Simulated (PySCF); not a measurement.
# C4H2N (1-cyano propargyl radical): levels of theory compared

We compute a comparison of 4 runs (UHF/STO-3G, UHF/3-21G, UB3LYP/6-31G*, USCS-MP2/def2-SVP) of C4H2N (1-cyano propargyl radical). The job is set up through a Python script.

Program for the calculation: PySCF 2.14.0.

3 further runs of the same task are left out: 3 set aside as unsound or not needed.

### 1 Starting point

The species is C4H2N (7 atoms), meant as a doublet with charge 0. As SMILES, `C#C[CH]C#N`. The coordinates come from a GFN2-xTB relaxation.

Bond lengths: C1–C2 1.213 Å, C2–C3 1.372 Å, C3–C4 1.379 Å, C4–N5 1.155 Å, C1–H6 1.049 Å, C3–H7 1.081 Å. Angles: C1–C2–C3 179.6°, C2–C3–C4 121.8°, C3–C4–N5 178.9°, C2–C1–H6 179.6°, C2–C3–H7 119.9°, C4–C3–H7 118.3°.

### 2 The energy at UHF/STO-3G (run 1)

Contents of input.xyz:

```xyz
7
C4H2N
C     -0.560860    -0.433640     1.767290
C     -0.003920    -0.226810     0.709740
C      0.617580     0.012820    -0.489780
C     -0.067240     0.517210    -1.575560
N     -0.622970     0.937090    -2.497130
H     -1.036270    -0.615870     2.684630
H      1.673680    -0.190800    -0.599190
```

Contents of job.py:

```python
from pyscf import gto, scf

system = gto.M(
    atom='input.xyz',
    max_memory=1860,
    verbose=4,
    basis='sto-3g',
    spin=1,
)

myscf = scf.UHF(system)
myscf.conv_tol = 1e-10
myscf.kernel()
if not myscf.converged:
    myscf = myscf.newton().run(myscf.mo_coeff, myscf.mo_occ)

e_tot = myscf.e_tot
print('E = %.10f Eh' % e_tot)
```

On the command line:

```bash
$ OMP_NUM_THREADS=1 python job.py
```

Log:

```text
PySCF version 2.14.0

[... 127 lines left out ...]
converged SCF energy = -204.38368331654  <S^2> = 1.3749975  2S+1 = 2.5495078
E = -204.3836833165 Eh
```

Wall time 0.7 s (1 thread of Arm Neoverse V1, shared host); peak memory 0.099 GiB.

### 3 A single-point energy at UHF/3-21G (run 2)

Contents of job.py:

```python
from pyscf import gto, scf

mol = gto.Mole()
mol.atom = [
    ('C', (-0.560860, -0.433640, 1.767290)),
    ('C', (-0.003920, -0.226810, 0.709740)),
    ('C', (0.617580, 0.012820, -0.489780)),
    ('C', (-0.067240, 0.517210, -1.575560)),
    ('N', (-0.622970, 0.937090, -2.497130)),
    ('H', (-1.036270, -0.615870, 2.684630)),
    ('H', (1.673680, -0.190800, -0.599190)),
]
mol.max_memory = 1860
mol.verbose = 4
mol.charge = 0
mol.basis = '3-21g'
mol.spin = 1
mol.build()

mf = scf.UHF(mol)
mf.conv_tol = 1e-10
mf.kernel()
if not mf.converged:
    mf = mf.newton().run(mf.mo_coeff, mf.mo_occ)

e_final = mf.e_tot
print('Final energy', e_final)
```

On the command line:

```bash
$ OMP_NUM_THREADS=1 python job.py
```

Log:

```text
PySCF version 2.14.0

[... 135 lines left out ...]
converged SCF energy = -205.836890753  <S^2> = 1.1613263  2S+1 = 2.3759851
Final energy -205.8368907529999
```

Run time: 0.9 s. Hardware: 1 thread of Arm Neoverse V1, shared host; peak memory 0.11 GiB.

Run 3 isn't shown in full; the table further down has it.

### 4 The energy at USCS-MP2/def2-SVP (run 4)

Contents of geometry.xyz:

```xyz
7
C4H2N
C     -0.560860    -0.433640     1.767290
C     -0.003920    -0.226810     0.709740
C      0.617580     0.012820    -0.489780
C     -0.067240     0.517210    -1.575560
N     -0.622970     0.937090    -2.497130
H     -1.036270    -0.615870     2.684630
H      1.673680    -0.190800    -0.599190
```

Contents of calc.py:

```python
from pyscf import gto, scf, mp

mol = gto.M(
    atom='geometry.xyz',
    charge=0,
    max_memory=1860,
    verbose=4,
    basis='def2-svp',
    spin=1,
)

calc0 = scf.UHF(mol)
calc0.conv_tol = 1e-10
calc0.kernel()
if not calc0.converged:
    calc0 = calc0.newton().run(calc0.mo_coeff, calc0.mo_occ)

pt = mp.MP2(calc0, frozen=5).run()
e_final = calc0.e_tot + 1.2 * pt.e_corr_os + pt.e_corr_ss / 3
print('E(%s) = %.9f' % ('SCS-MP2', e_final))
```

On the command line:

```bash
$ OMP_NUM_THREADS=1 python calc.py
```

Log:

```text
PySCF version 2.14.0

[... 143 lines left out ...]
converged SCF energy = -206.826545819541  <S^2> = 1.102517  2S+1 = 2.3259553
[... 1 line left out ...]
******** <class 'pyscf.mp.ump2.UMP2'> ********
nocc = (np.int64(12), np.int64(11)), nmo = (75, 75)
frozen orbitals 5
E(UMP2) = -207.422882820785  E_corr = -0.596337001243675
E(SCS-UMP2) = -207.404394656728  E_corr = -0.577848837186368
E_corr(same-spin) = -0.158948728045433
E_corr(oppo-spin) = -0.437388273198242
E(SCS-MP2) = -207.404394657
```

It took 3.3 s on 1 thread of Arm Neoverse V1, shared host; peak memory 0.18 GiB.

### 5 Overview of the runs

| run | level | integration grid | frozen core orbitals | energy (Eh) | dipole moment (D) of the reference | HOMO energy (eV) | LUMO energy (eV) | wall time |
| --- | --- | --- | --- | --- | --- | --- | --- | --- |
| 1 | UHF/STO-3G | – | – | -204.383683 | 2.86 | -9.26 | 5.08 | 0.7 s |
| 2 | UHF/3-21G | – | – | -205.836891 | 3.58 | -10.53 | 1.38 | 0.9 s |
| 3 | UB3LYP/6-31G* (spherical functions) | 5 | – | -208.240490 | 3.81 | -6.60 | -3.71 | 33 s |
| 4 | USCS-MP2/def2-SVP | – | 5 | -207.404395 | 3.74 | -10.68 | 1.00 | 3.3 s |

### 6 Summary of results

| quantity | value |
| --- | --- |
| run 4: total energy | -207.40439 Eh |
| run 4: dipole moment (Hartree–Fock density) | 3.74 D |
| run 4: HOMO energy (Hartree–Fock orbitals) (highest over α and β) | -10.68 eV |
| run 4: LUMO energy (Hartree–Fock orbitals) (lowest over α and β) | 1.00 eV |
| run 4: correlation energy (5 core orbitals frozen) | -577.8 mEh |
| run 4: ⟨S²⟩ of the reference determinant | 1.103 |

Over runs 1, 2, 3 the dipole moment (its size) runs from 2.86 D (UHF/STO-3G) to 3.81 D (UB3LYP/6-31G*). The two ends differ in method and basis. In run 1 the basis is minimal, so the values are rough. Spin contamination of the reference: run 1 ⟨S²⟩ = 1.37, run 2 ⟨S²⟩ = 1.16, run 4 ⟨S²⟩ = 1.10. Where it is this large, the reference is a mixture of spin states, and values that rest on it are in doubt. All runs together took 38 s, the longest 33 s.
